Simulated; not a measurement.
Input (B3LYP-D3(BJ)/def2-TZVP):

Input:
```yaml
crystal:
  periodic: [false, false, false]
  atoms:
    - {symbol: C, position_ang: [0.00084860, 0.15402241, 0.32660750]}
    - {symbol: H, position_ang: [0.00418195, 0.05671422, 1.45992407]}
    - {symbol: C, position_ang: [0.00746460, 1.57014517, -0.24510686]}
    - {symbol: H, position_ang: [-0.87540849, 2.10591531, 0.22551598]}
    - {symbol: H, position_ang: [0.89728463, 2.09672834, 0.22223359]}
    - {symbol: C, position_ang: [1.24012884, -0.61024634, -0.15416989]}
    - {symbol: H, position_ang: [1.27508664, -0.60018441, -1.24295640]}
    - {symbol: H, position_ang: [2.14555394, -0.12846357, 0.21464209]}
    - {symbol: H, position_ang: [1.24112927, -1.65303560, 0.18857506]}
    - {symbol: C, position_ang: [-1.25055953, -0.59482078, -0.14593999]}
    - {symbol: H, position_ang: [-1.29181074, -0.58605377, -1.23454366]}
    - {symbol: H, position_ang: [-1.26239695, -1.63695137, 0.19862732]}
    - {symbol: H, position_ang: [-2.14785414, -0.10125251, 0.22737635]}
basis:
  gaussian:
    orbitals: def2-TZVP
hamiltonian:
  xc: b3lyp
  dispersion: d3bj
total_charge: -1
relax: {f_tol: 0.002, max_steps: 150}
```

Output:

```
Functional definition: B3LYP
integrals: 0.08 GiB planned
1116 factors; their error is unknown
mean field: 0.82 GiB planned
mean field evaluation 1: about -4286.3724 eV, gradient 5.8e1 eV
mean field evaluation 2: about -4253.4795 eV, gradient 1.0e2 eV
mean field evaluation 4: about -4294.9340 eV, gradient 6.5e0 eV
mean field evaluation 8: about -4295.0669 eV, gradient 2.8e-1 eV
mean field evaluation 16: about -4295.0361 eV, gradient 3.6e-4 eV
mean field -4295.03607370 eV, -157.8396644286 hartree, gradient 2.1e-5 eV, S^2 0.000000; 0 other end points of the search recorded, 0 dependent functions left out
the calculation of the forces begins
reference -4295.03633541 eV, -157.8396740460 hartree; 17, 17 occupied and 161, 161 virtual orbitals, 1116 factors
relax step   1: F+E_penalty+E_count = -4295.43194977 eV  Δ(F+E_penalty+E_count) = +0.000e0 eV  max|allowed force component| = 1.089e0 eV/Å  Δτ_max = 0.0000 Å  (29 SCF iters, accepted)
these checks for a lower state are left out or cut short: starts, cluster_reference, orbital_swaps, neighbouring_geometries, increment
integrals: 0.08 GiB planned
1116 factors; their error is unknown
mean field: 0.82 GiB planned
mean field -4295.07376656 eV, -157.8410496157 hartree, gradient 1.6e-5 eV, S^2 0.000000; 0 other end points of the search recorded, 0 dependent functions left out
the calculation of the forces begins
reference -4295.07403020 eV, -157.8410593040 hartree; 17, 17 occupied and 161, 161 virtual orbitals, 1116 factors
relax step   2: F+E_penalty+E_count = -4295.46793133 eV  Δ(F+E_penalty+E_count) = -3.598e-2 eV  max|allowed force component| = 4.444e-1 eV/Å  Δτ_max = 0.0376 Å  (31 SCF iters, accepted)
these checks for a lower state are left out or cut short: starts, cluster_reference, orbital_swaps, neighbouring_geometries, increment
integrals: 0.08 GiB planned
1116 factors; their error is unknown
mean field: 0.82 GiB planned
mean field evaluation 32: about -4295.0837 eV, gradient 1.5e-5 eV
mean field -4295.08366476 eV, -157.8414133678 hartree, gradient 1.5e-5 eV, S^2 0.000000; 0 other end points of the search recorded, 0 dependent functions left out
the calculation of the forces begins
reference -4295.08392979 eV, -157.8414231073 hartree; 17, 17 occupied and 161, 161 virtual orbitals, 1116 factors
relax step   3: F+E_penalty+E_count = -4295.47847231 eV  Δ(F+E_penalty+E_count) = -1.054e-2 eV  max|allowed force component| = 1.835e-1 eV/Å  Δτ_max = 0.0214 Å  (31 SCF iters, accepted)
these checks for a lower state are left out or cut short: starts, cluster_reference, orbital_swaps, neighbouring_geometries, increment
integrals: 0.08 GiB planned
1116 factors; their error is unknown
mean field: 0.82 GiB planned
mean field -4295.08370082 eV, -157.8414146930 hartree, gradient 1.5e-5 eV, S^2 0.000000; 0 other end points of the search recorded, 0 dependent functions left out
the calculation of the forces begins
reference -4295.08396732 eV, -157.8414244867 hartree; 17, 17 occupied and 161, 161 virtual orbitals, 1116 factors
relax step   4: F+E_penalty+E_count = -4295.47876468 eV  Δ(F+E_penalty+E_count) = -2.924e-4 eV  max|allowed force component| = 1.211e-1 eV/Å  Δτ_max = 0.0335 Å  (31 SCF iters, accepted)
these checks for a lower state are left out or cut short: starts, cluster_reference, orbital_swaps, neighbouring_geometries, increment
integrals: 0.08 GiB planned
1116 factors; their error is unknown
mean field: 0.83 GiB planned
mean field -4295.08531161 eV, -157.8414738884 hartree, gradient 1.6e-5 eV, S^2 0.000000; 0 other end points of the search recorded, 0 dependent functions left out
the calculation of the forces begins
reference -4295.08557824 eV, -157.8414836867 hartree; 17, 17 occupied and 161, 161 virtual orbitals, 1116 factors
relax step   5: F+E_penalty+E_count = -4295.48032149 eV  Δ(F+E_penalty+E_count) = -1.557e-3 eV  max|allowed force component| = 3.105e-2 eV/Å  Δτ_max = 0.0194 Å  (31 SCF iters, accepted)
these checks for a lower state are left out or cut short: starts, cluster_reference, orbital_swaps, neighbouring_geometries, increment
integrals: 0.08 GiB planned
1116 factors; their error is unknown
mean field: 0.82 GiB planned
mean field -4295.08535702 eV, -157.8414755571 hartree, gradient 1.6e-5 eV, S^2 0.000000; 0 other end points of the search recorded, 0 dependent functions left out
the calculation of the forces begins
reference -4295.08562377 eV, -157.8414853598 hartree; 17, 17 occupied and 161, 161 virtual orbitals, 1116 factors
relax step   6: F+E_penalty+E_count = -4295.48036798 eV  Δ(F+E_penalty+E_count) = -4.649e-5 eV  max|allowed force component| = 6.025e-3 eV/Å  Δτ_max = 0.0022 Å  (32 SCF iters, accepted)
these checks for a lower state are left out or cut short: starts, cluster_reference, orbital_swaps, neighbouring_geometries, increment
integrals: 0.08 GiB planned
1116 factors; their error is unknown
mean field: 0.82 GiB planned
mean field -4295.08536447 eV, -157.8414758309 hartree, gradient 1.6e-5 eV, S^2 0.000000; 0 other end points of the search recorded, 0 dependent functions left out
the calculation of the forces begins
reference -4295.08563123 eV, -157.8414856340 hartree; 17, 17 occupied and 161, 161 virtual orbitals, 1116 factors
relax step   7: F+E_penalty+E_count = -4295.48037091 eV  Δ(F+E_penalty+E_count) = -2.928e-6 eV  max|allowed force component| = 3.076e-3 eV/Å  Δτ_max = 0.0005 Å  (32 SCF iters, accepted)
these checks for a lower state are left out or cut short: starts, cluster_reference, orbital_swaps, neighbouring_geometries, increment
integrals: 0.08 GiB planned
1116 factors; their error is unknown
mean field: 0.82 GiB planned
mean field evaluation 64: about -4295.0848 eV, gradient 5.9e-1 eV
mean field -4295.08535889 eV, -157.8414756260 hartree, gradient 1.6e-5 eV, S^2 0.000000; 0 other end points of the search recorded, 0 dependent functions left out
the calculation of the forces begins
reference -4295.08562565 eV, -157.8414854290 hartree; 17, 17 occupied and 161, 161 virtual orbitals, 1116 factors
relax step   8: F+E_penalty+E_count = -4295.48037135 eV  Δ(F+E_penalty+E_count) = -4.426e-7 eV  max|allowed force component| = 5.255e-4 eV/Å  Δτ_max = 0.0007 Å  (32 SCF iters, accepted)
integrals: 0.08 GiB planned
1116 factors; their error is unknown
mean field: 0.82 GiB planned
mean field -4295.08535889 eV, -157.8414756260 hartree, gradient 1.6e-5 eV, S^2 0.000000; 1 other end points of the search recorded, 0 dependent functions left out
the calculation of the forces begins
reference -4295.08562565 eV, -157.8414854290 hartree; 17, 17 occupied and 161, 161 virtual orbitals, 1116 factors
Total energy: -4295.48063811 eV, -157.8560018690 hartree
Atom 0 at     0.000623     0.147867     0.331860 Å, force     0.000007     0.000071    -0.000107 eV/Å
Atom 1 at     0.003339     0.013869     1.450264 Å, force    -0.000024    -0.000061     0.000418 eV/Å
Atom 2 at     0.007496     1.570814    -0.174161 Å, force    -0.000101     0.000259    -0.000085 eV/Å
Atom 3 at    -0.874922     2.115110     0.204464 Å, force    -0.000077     0.000011     0.000030 eV/Å
Atom 4 at     0.898569     2.104627     0.199076 Å, force     0.000125     0.000015    -0.000032 eV/Å
Atom 5 at     1.243746    -0.609860    -0.154446 Å, force    -0.000397    -0.000478     0.000339 eV/Å
Atom 6 at     1.264243    -0.607263    -1.249493 Å, force     0.000088     0.000044    -0.000389 eV/Å
Atom 7 at     2.154685    -0.109814     0.190009 Å, force     0.000526     0.000207    -0.000029 eV/Å
Atom 8 at     1.266884    -1.648294     0.209894 Å, force     0.000193     0.000024    -0.000003 eV/Å
Atom 9 at    -1.254434    -0.595029    -0.146610 Å, force     0.000352    -0.000446     0.000342 eV/Å
Atom 10 at    -1.281742    -0.592205    -1.241507 Å, force    -0.000092     0.000092    -0.000450 eV/Å
Atom 11 at    -1.287639    -1.633115     0.217945 Å, force    -0.000153     0.000074    -0.000004 eV/Å
Atom 12 at    -2.157199    -0.084190     0.203489 Å, force    -0.000448     0.000187    -0.000029 eV/Å
Dipole moment:    -0.004213    -0.873862     0.323760 e Å
```

It need not be the lowest isomer of its formula. Whether it binds its extra electron was not tested at this geometry.
